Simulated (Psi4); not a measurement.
# C2H4Si (SMILES C=C[SiH]): UPW86PBE/jun-cc-pV(D+d)Z (density fitting)

Aim: the energy difference between two shapes of C2H4Si at UPW86PBE/jun-cc-pV(D+d)Z (density fitting), from 2 runs. 

The results are computed with Psi4 1.11.

4 further runs of the same task are left out: 4 set aside as unsound or not needed.

### Step 1. The structure to begin with

The species is C2H4Si (7 atoms), meant as a triplet with charge 0. SMILES: `C=C[SiH]`. The shape is that of a GFN2-xTB optimisation.

Bond lengths: C1–C2 1.348 Å, C2–Si3 1.831 Å, C1–H4 1.077 Å, C1–H5 1.077 Å, C2–H6 1.083 Å, Si3–H7 1.462 Å. Angles: C1–C2–Si3 124.2°, C1–C2–H6 118.4°, Si3–C2–H6 117.4°, C2–C1–H4 122.1°, C2–C1–H5 121.5°, C2–Si3–H7 123.4°, H4–C1–H5 116.4°.

### Step 2. The charge distribution at UPW86PBE/jun-cc-pV(D+d)Z (density fitting)

Contents of job.json:

```json
{
 "schema_name": "qcschema_input",
 "schema_version": 1,
 "molecule": {
  "schema_name": "qcschema_molecule",
  "schema_version": 2,
  "symbols": ["C", "C", "Si", "H", "H", "H", "H"],
  "geometry": [-1.25644111, 0.76184309, -1.25011052, -0.08242985, 0.74421194, 1.0108523, 2.28755127, -1.59349266, 1.9540335, -0.8659103, -0.63031815, -2.6833733, -2.63945607, 2.17953452, -1.71999092, -0.56170219, 2.20047269, 2.36733551, 3.11838826, -3.66225144, 0.32123454],
  "molecular_charge": 0,
  "molecular_multiplicity": 3
 },
 "driver": "energy",
 "model": {
  "method": "pw86pbe",
  "basis": "jun-cc-pV(D+d)Z"
 },
 "keywords": {
  "reference": "uks",
  "scf_type": "disk_df",
  "scf_properties": ["WIBERG_LOWDIN_INDICES", "QUADRUPOLE", "LOWDIN_CHARGES", "NO_OCCUPATIONS"]
 }
}
```

Launch:

```sh
$ psi4 --qcschema job.json -n 1 --memory 1600MB
```

stdout:

```text
[...]
  Running in c1 symmetry.
[...]
  Nuclear repulsion =   83.054516985619458
[...]
  Multiplicity = 3
[...]
  Nalpha       = 16
  Nbeta        = 14
[...]
    Number of basis functions: 83
[...]
   @DF-UKS iter   1:  -367.30312539882578    2.75677e-01   1.32778e-02 DIIS/ADIIS
[...]
   @DF-UKS iter  11:  -368.11771709172729   -3.52647e-08   6.51196e-07 DIIS
[...]
   @S^2 Observed:                2.008646927E+00
[...]
    Orbital Energies [Eh]
    ---------------------
    Alpha Occupied:
       1A    -65.502027     2A     -9.936106     3A     -9.934350
       4A     -5.075537     5A     -3.484997     6A     -3.484028
       7A     -3.479514     8A     -0.705105     9A     -0.542496
      10A     -0.467229    11A     -0.410044    12A     -0.373913
      13A     -0.307243    14A     -0.275196    15A     -0.216865
      16A     -0.158740
    Alpha Virtual:
      17A     -0.045261    18A     -0.019917    19A     -0.002464
      20A      0.009645    21A      0.016777    22A      0.028454
      23A      0.029606    24A      0.043757    25A      0.067925
[...]
  @DF-UKS Final Energy:  -368.11771709172729
   => Energetics <=
    Nuclear Repulsion Energy =             83.0545169856194576
    One-Electron Energy =                -670.1600637628620234
    Two-Electron Energy =                 252.2923075540790876
    DFT Exchange-Correlation Energy =     -33.3044778685638079
    Empirical Dispersion Energy =           0.0000000000000000
    VV10 Nonlocal Energy =                  0.0000000000000000
    Total Energy =                       -368.1177170917272861
[...]
 Multipole Moments:
 ------------------------------------------------------------------------------------
     Multipole            Electronic (a.u.)      Nuclear  (a.u.)        Total (a.u.)
 ------------------------------------------------------------------------------------
 L = 1.  Multiply by 2.5417464519 to convert [e a0] to [Debye]
 Dipole X            :          1.9876759           -2.1182589           -0.1305830
 Dipole Y            :         -0.8749908            0.9664942            0.0915035
 Dipole Z            :          2.5005915           -2.6123672           -0.1117757
 Magnitude           :                                                    0.1947270
 L = 2.  Multiply by 1.3450342976 to convert [e a0^2] to [Debye ang]
 Quadrupole XX       :       -103.7403580           82.9784808          -20.7618772
 Quadrupole XY       :         63.5374246          -64.9477908           -1.4103662
[...]
```

The result, in JSON:

```text
{
 "driver": "energy",
 "model": {
  "method": "pw86pbe",
  "basis": "jun-cc-pV(D+d)Z"
 },
 "success": true,
 "return_result": -368.1177170917273,
 "properties": {
  "calcinfo_nbasis": 83,
  "calcinfo_nmo": 83,
  "calcinfo_nalpha": 16,
  "calcinfo_nbeta": 14,
  "calcinfo_natom": 7,
  "nuclear_repulsion_energy": 83.05451698561944,
  "return_energy": -368.1177170917273,
  "scf_one_electron_energy": -670.160063762862,
  "scf_two_electron_energy": 252.2923075540791,
  "scf_xc_energy": -33.30447786856381,
  "scf_dipole_moment": [-0.1305829928192519, 0.0915034611129577, -0.11177568187903875],
  "scf_total_energy": -368.1177170917273,
  "scf_iterations": 11
 }
}
```

Run time: 11 s. Hardware: 1 thread of AMD EPYC 7B13 (Zen 3), shared host; peak memory 0.61 GiB.

Atomic charges (e):

```
atom  Löwdin
  C1  -0.169
  C2  -0.358
 Si3  +0.276
  H4  +0.078
  H5  +0.078
  H6  +0.089
  H7  +0.006
```

### Step 3. The distorted shape at the same level

Contents of input.json:

```json
{
 "schema_name": "qcschema_input",
 "schema_version": 1,
 "molecule": {
  "schema_name": "qcschema_molecule",
  "schema_version": 2,
  "symbols": ["C", "C", "Si", "H", "H", "H", "H"],
  "geometry": [-1.45884967, 0.76486854, -1.64515021, -0.44653094, 0.82569882, 1.12603678, 2.28803693, -1.56994478, 2.05247501, -1.03890528, -0.58737223, -2.62493919, -2.86069386, 2.44662463, -2.12563953, -0.17316127, 2.35324382, 2.41785922, 3.07749836, -3.70162199, 0.4203469],
  "molecular_charge": 0,
  "molecular_multiplicity": 3
 },
 "driver": "energy",
 "model": {
  "method": "pw86pbe",
  "basis": "jun-cc-pV(D+d)Z"
 },
 "keywords": {
  "reference": "uks",
  "scf_type": "disk_df",
  "scf_properties": ["WIBERG_LOWDIN_INDICES", "QUADRUPOLE", "LOWDIN_CHARGES", "NO_OCCUPATIONS"]
 }
}
```

Launch:

```sh
$ psi4 --qcschema input.json -n 1 --memory 1600MB
```

stdout:

```text
[...]
  Running in c1 symmetry.
[...]
  Nuclear repulsion =   77.702563670710319
[...]
  Multiplicity = 3
[...]
  Nalpha       = 16
  Nbeta        = 14
[...]
    Number of basis functions: 83
[...]
   @DF-UKS iter   1:  -367.31448061806304    2.49873e-03   1.20431e-02 DIIS/ADIIS
[...]
   @DF-UKS iter  12:  -368.04073257366014   -1.92693e-07   9.32137e-07 DIIS
[...]
   @S^2 Observed:                2.031123783E+00
[...]
    Orbital Energies [Eh]
    ---------------------
    Alpha Occupied:
       1A    -65.513022     2A     -9.965612     3A     -9.956339
       4A     -5.083190     5A     -3.492737     6A     -3.491941
       7A     -3.487415     8A     -0.672061     9A     -0.560660
      10A     -0.459338    11A     -0.403041    12A     -0.375400
      13A     -0.299752    14A     -0.249266    15A     -0.219424
      16A     -0.163533
    Alpha Virtual:
      17A     -0.082690    18A     -0.025740    19A     -0.005203
      20A      0.002877    21A      0.017673    22A      0.025963
      23A      0.027988    24A      0.043650    25A      0.067384
[...]
  @DF-UKS Final Energy:  -368.04073257366014
   => Energetics <=
    Nuclear Repulsion Energy =             77.7025636707103189
    One-Electron Energy =                -659.3186760280551653
    Two-Electron Energy =                 246.7574945488374851
    DFT Exchange-Correlation Energy =     -33.1821147651527681
    Empirical Dispersion Energy =           0.0000000000000000
    VV10 Nonlocal Energy =                  0.0000000000000000
    Total Energy =                       -368.0407325736601365
[...]
 Multipole Moments:
 ------------------------------------------------------------------------------------
     Multipole            Electronic (a.u.)      Nuclear  (a.u.)        Total (a.u.)
 ------------------------------------------------------------------------------------
 L = 1.  Multiply by 2.5417464519 to convert [e a0] to [Debye]
 Dipole X            :          1.9707491           -1.8979183            0.0728308
 Dipole Y            :         -1.0267728            1.1020036            0.0752308
 Dipole Z            :          2.5775650           -2.6806217           -0.1030567
 Magnitude           :                                                    0.1469173
 L = 2.  Multiply by 1.3450342976 to convert [e a0^2] to [Debye ang]
 Quadrupole XX       :       -114.5228295           93.3294897          -21.1933399
 Quadrupole XY       :         68.2997073          -69.6612735           -1.3615662
[...]
```

The result, in JSON:

```text
{
 "driver": "energy",
 "model": {
  "method": "pw86pbe",
  "basis": "jun-cc-pV(D+d)Z"
 },
 "success": true,
 "return_result": -368.04073257366014,
 "properties": {
  "calcinfo_nbasis": 83,
  "calcinfo_nmo": 83,
  "calcinfo_nalpha": 16,
  "calcinfo_nbeta": 14,
  "calcinfo_natom": 7,
  "nuclear_repulsion_energy": 77.70256367071032,
  "return_energy": -368.04073257366014,
  "scf_one_electron_energy": -659.3186760280552,
  "scf_two_electron_energy": 246.75749454883749,
  "scf_xc_energy": -33.18211476515277,
  "scf_dipole_moment": [0.0728307995814772, 0.07523076959791908, -0.10305671305166353],
  "scf_total_energy": -368.04073257366014,
  "scf_iterations": 12
 }
}
```

It took 12 s on 1 thread of AMD EPYC 7B13 (Zen 3), shared host; peak memory 0.63 GiB.

Atomic charges (e):

```
atom  Löwdin
  C1  -0.123
  C2  -0.336
 Si3  +0.270
  H4  -0.004
  H5  +0.116
  H6  +0.076
  H7  +0.001
```

### Step 4. Summary of results

Level: UPW86PBE/jun-cc-pV(D+d)Z (density fitting).

| quantity | value |
| --- | --- |
| first shape: total energy | -368.11772 Eh |
| first shape: dipole moment | 0.49 D |
| first shape: HOMO energy (highest over α and β) | -4.32 eV |
| first shape: LUMO energy (lowest over α and β) | -3.92 eV |
| first shape: ⟨S²⟩ | 2.009 |
| distorted shape: total energy | -368.04073 Eh |
| distorted shape: dipole moment | 0.37 D |
| distorted shape: HOMO energy (highest over α and β) | -4.45 eV |
| distorted shape: LUMO energy (lowest over α and β) | -4.20 eV |
| distorted shape: ⟨S²⟩ | 2.031 |
| energy change with the atoms displaced | 2.095 eV |

**Reading.** With the atoms displaced the energy rises by 2.09 eV (202 kJ/mol). The first shape isn't relaxed at this level, so the change isn't measured from a minimum.
